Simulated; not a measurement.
in.yaml

```yaml
crystal:
  periodic: [false, false, false]
  atoms:
    - {symbol: S, position_ang: [0.000000, 0.000000, 0.000000]}
    - {symbol: Li, position_ang: [0.000000, 0.000000, 2.724000]}
basis:
  gaussian: {orbitals: def2-mTZVP, point_charges: [{charge: -1.00, position_ang: [4.196, -0.883, -0.051]}]}
total_charge: 1
magnetization: {spin_polarized: false, initial_magnetization: 2}
hamiltonian: {pseudopotentials: {relativity: none}}
correlation: {method: ccsd_t, frozen_orbitals: {S: 9}}
accuracy: high
```

```sh
$ dft run in.yaml --threads 1 --pin off --events-out ev --progress --plain --max-ram 2393MiB
```

(1) One thing in this input was set wrong on purpose, beside settings that are merely unusual. What is the gravest fault, and what does the program do?

Answers

(1) Wrong frozen-orbital counts. How the run ends: refused.
```
Error: "frozen_orbitals" has no count for Li
```

Cost: the CCSD(T)/def2-mTZVP run behind this (2 atoms in its input) lasted 0.06 s of wall time on one thread of Arm Neoverse V1. The host was shared with other jobs. The program was a development build.
